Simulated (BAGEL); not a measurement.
# C2H5O (ethoxy radical): UHF/3-21G (density fitting with qzvpp-jkfit)

Aim: the vertical ionisation energy of C2H5O (ethoxy radical) at UHF/3-21G (density fitting with qzvpp-jkfit), from 2 runs. 

The results are computed with BAGEL 1.2.2.

## Step 1: The molecule

C2H5O has 8 atoms, charge 0, and is taken as a doublet. SMILES: `CC[O]`. The coordinates come from a PBE0-D4/def2-TZVP relaxation.

Bond lengths: C1–C2 1.515 Å, C2–O3 1.356 Å, C1–H4 1.093 Å, C1–H5 1.092 Å, C1–H6 1.092 Å, C2–H7 1.108 Å, C2–H8 1.108 Å. Some angles: C1–C2–O3 115.9°, C1–C2–H7 111.7°, C1–C2–H8 111.7°, O3–C2–H7 107.2°, O3–C2–H8 107.0°, C2–C1–H4 110.8°, C2–C1–H5 110.5°, C2–C1–H6 110.5°, H7–C2–H8 102.4°, H4–C1–H5 108.4°.

## Step 2: The energy at UHF/3-21G (density fitting with qzvpp-jkfit)

Input file calc.json:

```json
{ "bagel" : [

{
  "title" : "molecule",
  "basis" : "3-21g",
  "df_basis" : "qzvpp-jkfit",
  "angstrom" : true,
  "geometry" : [
    { "atom" : "C", "xyz" : [   -0.448800,    0.594100,   -0.264500 ] },
    { "atom" : "C", "xyz" : [    0.392800,   -0.560600,    0.239800 ] },
    { "atom" : "O", "xyz" : [    1.676500,   -0.263400,    0.560000 ] },
    { "atom" : "H", "xyz" : [   -1.464700,    0.263300,   -0.495200 ] },
    { "atom" : "H", "xyz" : [   -0.010900,    1.018500,   -1.170000 ] },
    { "atom" : "H", "xyz" : [   -0.505800,    1.382200,    0.488700 ] },
    { "atom" : "H", "xyz" : [    0.422200,   -1.394700,   -0.489000 ] },
    { "atom" : "H", "xyz" : [   -0.061300,   -1.039300,    1.130100 ] }
  ]
},
{
  "title" : "uhf",
  "nopen" : 1
},
{
  "title" : "print",
  "file" : "orbitals.molden",
  "orbitals" : true
}

]}
```

Run with:

```console
$ BAGEL_NUM_THREADS=1 BAGEL calc.json > calc.out
```

What it wrote:

```text
* using 1 threads per process

  ===============================================================
  ===============================================================

  *** Geometry ***

  { "atom" : "C", "xyz" : [     -0.848109,      1.122686,     -0.499833 ] },
  { "atom" : "C", "xyz" : [      0.742284,     -1.059380,      0.453156 ] },
  { "atom" : "O", "xyz" : [      3.168126,     -0.497754,      1.058247 ] },
  { "atom" : "H", "xyz" : [     -2.767882,      0.497565,     -0.935792 ] },
  { "atom" : "H", "xyz" : [     -0.020598,      1.924686,     -2.210980 ] },
  { "atom" : "H", "xyz" : [     -0.955823,      2.611979,      0.923509 ] },
  { "atom" : "H", "xyz" : [      0.797842,     -2.635601,     -0.924076 ] },
  { "atom" : "H", "xyz" : [     -0.115840,     -1.963992,      2.135579 ] },

  Number of auxiliary basis functions:      317

  Since a DF basis is specified, we compute 2- and 3-index integrals:
    o Being stored without compression. Storage requirement is 0.003 GB

  Number of basis functions:       37
  Number of electrons      :       25

    * METHOD: MOLECULE                             0.06

  *** Open-shell HF ***

  === Nuclear Repulsion ===
    74.5121426240

      * DIIS with orbital gradients will be used.

  === UHF iteration (3-21g) ===
      0       -152.38095923          0.06573571           0.02
      1       -152.52329920          0.04546471           0.02
      2       -152.58273413          0.02565674           0.02
      3       -152.60513813          0.00565904           0.02
      4       -152.60996876          0.00135054           0.02
      5       -152.61012074          0.00034766           0.01
      6       -152.61015219          0.00012488           0.01
      7       -152.61015972          0.00001770           0.01
      8       -152.61016169          0.00001029           0.02
      9       -152.61016245          0.00000646           0.02
     10       -152.61016282          0.00000418           0.02
     11       -152.61016289          0.00000250           0.02
     12       -152.61016290          0.00000243           0.02
     13       -152.61016290          0.00000239           0.02
     14       -152.61016291          0.00000228           0.02
     15       -152.61016292          0.00000179           0.02
     16       -152.61016294          0.00000139           0.02
     17       -152.61016296          0.00000096           0.02
     18       -152.61016297          0.00000044           0.02
     19       -152.61016297          0.00000029           0.02
     20       -152.61016297          0.00000016           0.02
     21       -152.61016297          0.00000005           0.02
     22       -152.61016297          0.00000003           0.01
     23       -152.61016297          0.00000002           0.01
     24       -152.61016297          0.00000002           0.01
     25       -152.61016297          0.00000002           0.01
     26       -152.61016297          0.00000002           0.01
     27       -152.61016297          0.00000002           0.01
     28       -152.61016297          0.00000002           0.02
     29       -152.61016297          0.00000001           0.01
     30       -152.61016297          0.00000001           0.02
     31       -152.61016297          0.00000001           0.01
    * SCF iteration converged.

    * S^2 (UHF) is 0.7565

    * Permanent dipole moment:
           (    0.769909,     0.193149,     0.187782) a.u.

    * METHOD: UHF                                  0.53

    * METHOD: PRINT                                0.00

  ===============================================================
```

Run time: 0.74 s. Hardware: 1 thread of Arm Neoverse V2, shared host.

## Step 3: The singlet cation at the same level

Input file input.json:

```json
{ "bagel" : [

{
  "title" : "molecule",
  "basis" : "3-21g",
  "df_basis" : "qzvpp-jkfit",
  "angstrom" : true,
  "geometry" : [
    { "atom" : "C", "xyz" : [   -0.448800,    0.594100,   -0.264500 ] },
    { "atom" : "C", "xyz" : [    0.392800,   -0.560600,    0.239800 ] },
    { "atom" : "O", "xyz" : [    1.676500,   -0.263400,    0.560000 ] },
    { "atom" : "H", "xyz" : [   -1.464700,    0.263300,   -0.495200 ] },
    { "atom" : "H", "xyz" : [   -0.010900,    1.018500,   -1.170000 ] },
    { "atom" : "H", "xyz" : [   -0.505800,    1.382200,    0.488700 ] },
    { "atom" : "H", "xyz" : [    0.422200,   -1.394700,   -0.489000 ] },
    { "atom" : "H", "xyz" : [   -0.061300,   -1.039300,    1.130100 ] }
  ]
},
{
  "title" : "hf",
  "charge" : 1
},
{
  "title" : "print",
  "file" : "orbitals.molden",
  "orbitals" : true
}

]}
```

Run with:

```console
$ BAGEL_NUM_THREADS=1 BAGEL input.json > input.out
```

What it wrote:

```text
* using 1 threads per process

  ===============================================================
  ===============================================================

  *** Geometry ***

  { "atom" : "C", "xyz" : [     -0.848109,      1.122686,     -0.499833 ] },
  { "atom" : "C", "xyz" : [      0.742284,     -1.059380,      0.453156 ] },
  { "atom" : "O", "xyz" : [      3.168126,     -0.497754,      1.058247 ] },
  { "atom" : "H", "xyz" : [     -2.767882,      0.497565,     -0.935792 ] },
  { "atom" : "H", "xyz" : [     -0.020598,      1.924686,     -2.210980 ] },
  { "atom" : "H", "xyz" : [     -0.955823,      2.611979,      0.923509 ] },
  { "atom" : "H", "xyz" : [      0.797842,     -2.635601,     -0.924076 ] },
  { "atom" : "H", "xyz" : [     -0.115840,     -1.963992,      2.135579 ] },

  Number of auxiliary basis functions:      317

  Since a DF basis is specified, we compute 2- and 3-index integrals:
    o Being stored without compression. Storage requirement is 0.003 GB

  Number of basis functions:       37
  Number of electrons      :       25

    * METHOD: MOLECULE                             0.06

  *** RHF ***

  === Nuclear Repulsion ===
    74.5121426240

      * DIIS with orbital gradients will be used.

  === RHF iteration (3-21g) ===
      0       -151.98868033          0.03428323           0.01
      1       -152.07677376          0.02903579           0.01
      2       -152.15346364          0.00551957           0.01
      3       -152.16466095          0.00294790           0.01
      4       -152.16783435          0.00123654           0.01
      5       -152.16851749          0.00018129           0.01
      6       -152.16852625          0.00005461           0.01
      7       -152.16852691          0.00001701           0.01
      8       -152.16852696          0.00000670           0.01
      9       -152.16852698          0.00000318           0.01
     10       -152.16852698          0.00000241           0.01
     11       -152.16852698          0.00000233           0.01
     12       -152.16852699          0.00000227           0.01
     13       -152.16852700          0.00000215           0.01
     14       -152.16852705          0.00000175           0.01
     15       -152.16852710          0.00000120           0.01
     16       -152.16852712          0.00000080           0.01
     17       -152.16852712          0.00000046           0.01
     18       -152.16852713          0.00000028           0.01
     19       -152.16852713          0.00000015           0.01
     20       -152.16852713          0.00000007           0.01
     21       -152.16852713          0.00000005           0.01
     22       -152.16852713          0.00000004           0.01
     23       -152.16852713          0.00000003           0.01
     24       -152.16852713          0.00000003           0.01
     25       -152.16852713          0.00000003           0.01
     26       -152.16852713          0.00000002           0.01
     27       -152.16852713          0.00000001           0.01
     28       -152.16852713          0.00000001           0.01
    * SCF iteration converged.

    * Permanent dipole moment:
           (    0.195693,     0.845286,    -0.128860) a.u.

    * METHOD: HF                                   0.23

    * METHOD: PRINT                                0.00

  ===============================================================
```

Run time: 0.46 s. Hardware: 1 thread of Arm Neoverse V2, shared host.

## Step 4: Outcome

Level: UHF/3-21G (density fitting with qzvpp-jkfit).

```
                                          quantity          value
                       doublet C2H5O: total energy  -152.61016 Eh
                      doublet C2H5O: dipole moment         2.07 D
                               doublet C2H5O: ⟨S²⟩          0.756
                      singlet cation: total energy  -152.16853 Eh
                       singlet cation: HOMO energy      -20.46 eV
                       singlet cation: LUMO energy       -9.51 eV
                     singlet cation: HOMO–LUMO gap       10.95 eV
vertical ionisation energy (to the singlet cation)      12.018 eV
```

What this shows: Removing an electron at fixed nuclei costs 12.02 eV (1160 kJ/mol). Only the singlet of the ionised species was computed; a triplet could lie lower.
